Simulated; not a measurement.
# H3OP: interaction energy of a dimer with the counterpoise correction in Python

How strongly do two molecules of H3OP bind, and how much of that is basis error? Wanted for H3OP: the interaction energy of a dimer with the counterpoise correction.

Program: an electronic-structure code through its Python package. Level of theory: B3LYP/cc-pVDZ. These are calculated values, not measurements.

## (1) The system

Bond lengths: O1–P2 1.662 Å, O1–H3 0.914 Å, P2–H4 1.340 Å, P2–H5 1.406 Å. Angles: O1–P2–H4 99.8°, O1–P2–H5 100.5°, H4–P2–H5 95.2°, P2–O1–H3 110.2°.

No structure file is read: the coordinates are typed or built in the script.

## (2) Script

Input file run_dimer.py:

```python
'''Binding of a H3OP dimer at a trial geometry.'''

import dft

FIRST = [
    ('O', (0.5371, -0.4158, 0.8197)),
    ('P', (0.0848, 0.2992, -0.6103)),
    ('H', (0.8546, -1.2581, 0.664)),
    ('H', (-1.1577, -0.1897, -0.7255)),
    ('H', (-0.3189, 1.5642, -0.1478)),
]
SECOND = [
    ('O', (1.8546, -1.0239, 5.0783)),
    ('P', (1.2063, -1.3996, 3.5953)),
    ('H', (1.188, -0.8827, 5.6868)),
    ('H', (0.9855, -0.1643, 3.1247)),
    ('H', (2.3792, -1.6119, 2.8494)),
]

def energy(atoms, ghosts=()):
    molecule = dft.Crystal.molecule()
    for symbol, xyz in atoms:
        molecule = molecule.atom(symbol, xyz)
    calc = (
        molecule.calculation()
        .basis(gaussian='cc-pVDZ')
        .functional('B3LYP')
    )
    deck = calc.input()
    if ghosts:
        deck = deck.set(dft.key.basis.gaussian.ghost_atoms, [{'symbol': s, 'position_ang': list(xyz)} for s, xyz in ghosts])
    return dft.Session.from_dict(deck).plan().execute().report['free_energy_ev']

# ghost atoms carry the functions of the partner
both = energy(FIRST + SECOND)
alone = energy(FIRST) + energy(SECOND)
ghosted = energy(FIRST, SECOND) + energy(SECOND, FIRST)
print(f'dimer {both:.6f} eV')
print(f'interaction, uncorrected   {23.060548 * (both - alone):8.3f} kcal/mol')
print(f'interaction, counterpoise  {23.060548 * (both - ghosted):8.3f} kcal/mol')
print(f'basis-set superposition    {23.060548 * (alone - ghosted):8.3f} kcal/mol')
```

## (3) What the engine is handed

The package turns the script's settings into the engine's input (first run):

```yaml
crystal:
  periodic: [false, false, false]
  atoms:
    - { symbol: O, position_ang: [0.5371, -0.4158, 0.8197] }
    - { symbol: P, position_ang: [0.0848, 0.2992, -0.6103] }
    - { symbol: H, position_ang: [0.8546, -1.2581, 0.664] }
    - { symbol: H, position_ang: [-1.1577, -0.1897, -0.7255] }
    - { symbol: H, position_ang: [-0.3189, 1.5642, -0.1478] }
    - { symbol: O, position_ang: [1.8546, -1.0239, 5.0783] }
    - { symbol: P, position_ang: [1.2063, -1.3996, 3.5953] }
    - { symbol: H, position_ang: [1.188, -0.8827, 5.6868] }
    - { symbol: H, position_ang: [0.9855, -0.1643, 3.1247] }
    - { symbol: H, position_ang: [2.3792, -1.6119, 2.8494] }
basis:
  gaussian:
    orbitals: cc-pVDZ
hamiltonian:
  xc: b3lyp
```

## (4) Launch

On the command line:

```
python run_dimer.py
```

Output:

```text
dimer -22769.215450 eV
interaction, uncorrected     -0.212 kcal/mol
interaction, counterpoise     1.700 kcal/mol
basis-set superposition       1.912 kcal/mol
```

Wall time 14 s (1 thread of Intel Xeon Platinum 8259CL at 2.50GHz (Skylake/Cascade Lake), shared host); peak memory 0.24 GiB.

## (5) What changed from run to run

The engine's inputs for some of the other runs:

Run 2, against run 1:

```diff
@@ -9,5 +8,0 @@
-    - { symbol: O, position_ang: [1.8546, -1.0239, 5.0783] }
-    - { symbol: P, position_ang: [1.2063, -1.3996, 3.5953] }
-    - { symbol: H, position_ang: [1.188, -0.8827, 5.6868] }
-    - { symbol: H, position_ang: [0.9855, -0.1643, 3.1247] }
-    - { symbol: H, position_ang: [2.3792, -1.6119, 2.8494] }
```

Run 3, against run 1:

```diff
@@ -4,5 +3,0 @@
-    - { symbol: O, position_ang: [0.5371, -0.4158, 0.8197] }
-    - { symbol: P, position_ang: [0.0848, 0.2992, -0.6103] }
-    - { symbol: H, position_ang: [0.8546, -1.2581, 0.664] }
-    - { symbol: H, position_ang: [-1.1577, -0.1897, -0.7255] }
-    - { symbol: H, position_ang: [-0.3189, 1.5642, -0.1478] }
```

Run 5, against run 1:

```diff
@@ -4,5 +3,0 @@
-    - { symbol: O, position_ang: [0.5371, -0.4158, 0.8197] }
-    - { symbol: P, position_ang: [0.0848, 0.2992, -0.6103] }
-    - { symbol: H, position_ang: [0.8546, -1.2581, 0.664] }
-    - { symbol: H, position_ang: [-1.1577, -0.1897, -0.7255] }
-    - { symbol: H, position_ang: [-0.3189, 1.5642, -0.1478] }
@@ -16,0 +12,6 @@
+    ghost_atoms:
+      - { symbol: O, position_ang: [0.5371, -0.4158, 0.8197] }
+      - { symbol: P, position_ang: [0.0848, 0.2992, -0.6103] }
+      - { symbol: H, position_ang: [0.8546, -1.2581, 0.664] }
+      - { symbol: H, position_ang: [-1.1577, -0.1897, -0.7255] }
+      - { symbol: H, position_ang: [-0.3189, 1.5642, -0.1478] }
```

## (6) The runs side by side

The 5 runs, in the order started:

```csv
run,system,ghost atoms,energy (eV),SCF cycles,CPU time (s)
1,H6O2P2,not set,-22769.2154,17,4.3
2,H3OP,not set,-11384.6030,14,0.86
3,H3OP,not set,-11384.6032,14,1
4,H3OP,a list of 5,-11384.6786,13,3.5
5,H3OP,a list of 5,-11384.6106,13,3.2
```

Totals carry meaning only in balanced differences at one level of theory.

## (7) Outcome

| quantity | value |
| --- | --- |
| interaction energy, uncorrected | -0.212 kcal/mol |
| interaction energy, counterpoise | 1.700 kcal/mol |
| runs compared | 5 |

What this shows: The counterpoise correction turns the binding into repulsion: what looked like attraction was the basis set's error. Uncorrected it is -0.212 kcal/mol, with the counterpoise correction 1.700 kcal/mol; the difference, 1.91 kcal/mol, is the superposition error. The sign changes with the correction, so this basis doesn't settle it. Reading the output:
- The dimer is a generated trial pose of unrelaxed monomers, not a minimum, so the figure is no binding energy, and the basis set is small.
- b3lyp holds the VWN-RPA fit, as in Gaussian; the form of ORCA and Turbomole is b3lyp5.
- This level lacks the dispersion part of the attraction (electrostatics and induction are there), which can decide the sign where the interaction is weak.
